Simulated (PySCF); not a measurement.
## Does the structure fit the spectrum?

A compound C4H11P gives the data below (simulated from a calculation) and was assigned the structure `CCPCC`.

13C{1H} NMR (computed): δ 22.5 (CH3, 3C), -0.1 (CH2).

1H NMR (300 MHz, computed): δ 1.30 (m, 9H), -0.23 (m, 2H).

- PBE0/pcSseg-1 with gauge-including orbitals
- coordinates at the GFN2-xTB level
- program: PySCF
- a single conformation, in vacuum, one averaged value for each set of equivalent atoms, non-relativistic Hamiltonian

References, each an isolated molecule treated in the same way: 1H (σref 31.72) and 13C (σref 186.93) against TMS.

Question: Compare with the shifts computed for the proposed structure, pairing carbons in order of shift.

Answer: Structure with atom numbers: `[CH3:1][CH2:2][PH:3][CH2:4][CH3:5]`. Hydrogens are named by the atom that carries them.

```
atom  computed for proposal  given list  difference
  C2                   23.2        22.5        +0.7
  C4                   23.2        22.5        +0.7
  C1                   14.5        22.5        -8.0
  C5                   14.5        -0.1       +14.6
```

The rms difference is 8.3 ppm and the largest +14.6 ppm at C5 (methyl carbon). The carbon types in order of shift don't match either: CH2, CH2, CH3, CH3 for the proposal against CH3, CH3, CH3, CH2 in the data. The proposal doesn't fit.

Question: Which isomer fits?

Answer: `CP(=C)(C)C`.

δC 22.5: methyl carbon bonded to P. δC -0.1: carbon double-bonded to a heavier main-group atom. δH 1.30: hydrogen on a methyl carbon bonded to P. δH -0.23: hydrogen on a carbon double-bonded to a heavier main-group atom.

Other isomers checked: CCP(C)C (rms 8.9 ppm).

The shifts were computed for this structure.

Splittings by 31P in the carbon and heteronuclear signals aren't shown, as no couplings were computed. Shifts are as computed. Against solution values, carbons near 30 ppm lie about +3 ppm off and those near 130 ppm about +5 ppm. Of 1211 compounds with measured shifts, 218 miss one by over three times the rms of a fit or turn the order of signals round; such compounds aren't used in these exercises. Multiplicities follow the n + 1 count of equivalent neighbours, as no J values were calculated; m marks all less simple cases, F and P coupling included.

Run times: 3 timed runs behind this (PBE0/pcSseg-1 NMR shielding; inputs of 16 atoms) took 11 to 45 s of wall time each, on one thread of Intel Xeon 6975P-C (where recorded). Some hosts were shared with other jobs, which can slow a run.
